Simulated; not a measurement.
## Fluorite CaF2: smallest direct gap on the k points sampled by level of theory

No measured value is used here.

```tsv
level (code)	value (eV)	cell (Å³/atom)
LDA	7.18	13.59
PBE	7.55	13.59
rVV10	7.09	13.68
r²SCAN-D4	(withheld)	13.33
HSE06	9.63	13.59
Hartree–Fock	19.26	13.59
G0W0@HSE06	(withheld)	13.61
```

Problem. Fill in the missing entries.

Solution. 
- r²SCAN-D4, value (eV): 8.33
- G0W0@HSE06, value (eV): 12.35

At these levels the smallest gap is indirect and lower: LDA 6.92, PBE 7.30, rVV10 6.83, r²SCAN-D4 8.07, HSE06 9.36, Hartree–Fock 18.97, G0W0@HSE06 12.06 eV. Computed values are for a static lattice.  G0W0@HSE06: GW on a hybrid start was not checked against another program. Values are at the measured cell; rVV10 at the level's own relaxed cell; r²SCAN-D4 at the level's own relaxed cell. Cutoffs and k meshes differ between the levels. The program's density-functional and Hartree–Fock values are scalar-relativistic unless marked +SOC, with PAW data made under PBE.
